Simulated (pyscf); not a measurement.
Elementary routes open to H₂O + GeH₂ [singlet] + HF in the gas phase (singlet surface):
A. HO–GeH₃ + HF (H–O, F–H broken; Ge–O, Ge–H, F–H formed)
B. F–GeH₃ + H₂O (F–H, H–O broken; F–Ge, Ge–H, H–O formed)

Optimised with ωB97X-D3(BJ)/def2-SVP in PySCF. MP2 and CC: frozen core, UHF for open shells. ΔMP2 is the change of the MP2 total energy from the triple- to the quadruple-zeta basis.

**Question.** Rank the routes by free-energy barrier at 600 K, lowest first, for CCSD(T)/def2-TZVPP + ΔMP2(QZVPP) energies (ideal gas, 1 atm, RRHO with modes under 100 cm⁻¹ raised to 100, one conformer, R ln 2 for chiral ones without a mode under 150 cm⁻¹).

**Answer.** A (27.0 kcal/mol), B (28.9 kcal/mol)

Route A is the fastest of these, ahead of the next by 1.8 kcal/mol. The most stable products are those of B (ΔG = -30.6 kcal/mol), whose barrier is 1.8 kcal/mol higher: the kinetic and the thermodynamic product differ. At 1200 K A is still the fastest. A: On the reactant side the descent ends in an adduct with a Ge–O contact, 28.7 kcal/mol under the separated species and 9.8 kcal/mol under the saddle at ωB97X-D3(BJ)/def2-TZVP. On the product side the descent ends in a bound adduct, 9.9 kcal/mol under the separated species and 39.3 kcal/mol under the saddle at ωB97X-D3(BJ)/def2-TZVP. B: On the reactant side the descent ends in an adduct with a F–Ge contact, 24.2 kcal/mol under the separated species and 6.4 kcal/mol under the saddle at ωB97X-D3(BJ)/def2-TZVP. On the product side the descent ends in a complex, 5.2 kcal/mol under the separated species and 44.3 kcal/mol under the saddle at ωB97X-D3(BJ)/def2-TZVP. Only these routes are compared; each barrier is that of the saddle found, and lower ones may exist. The CCSD(T) − MP2 part came from the unnamed code, without density fitting, on the same reference. The frozen core leaves the outer d or s,p core shells of the metals and heavy elements correlated in the MP2 and CC values, and def2-TZVPP describes them poorly, which can shift differences by a few kcal/mol. Elements up to Kr have no core potential and no relativistic terms here.
